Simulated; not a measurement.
Species: carbon atom, C, charge 0, multiplicity 3.

Basis-set convergence of Hartree-Fock and MP2 correlation energies (hartree) with the program. Valence correlation only, unless marked. UHF or UKS for open shells. Spin-orbit coupling is left out. No relativistic terms.

```tsv
basis	functions	E(HF)	E(corr, MP2)
def2-SVP	14	-37.64523	-0.05009
def2-TZVPP	31	-37.69248	-0.06611
def2-QZVPP	57	-37.69363	-0.07163
```

Extrapolating the two largest sets (X = 3 and 4) as X^-3: E(corr) = (64·(-0.07163) - 27·(-0.06611))/37 = -0.0757 Eh, an estimate of the basis-set limit. The largest set recovers 94.7 % of it, the smallest 66.2 %.
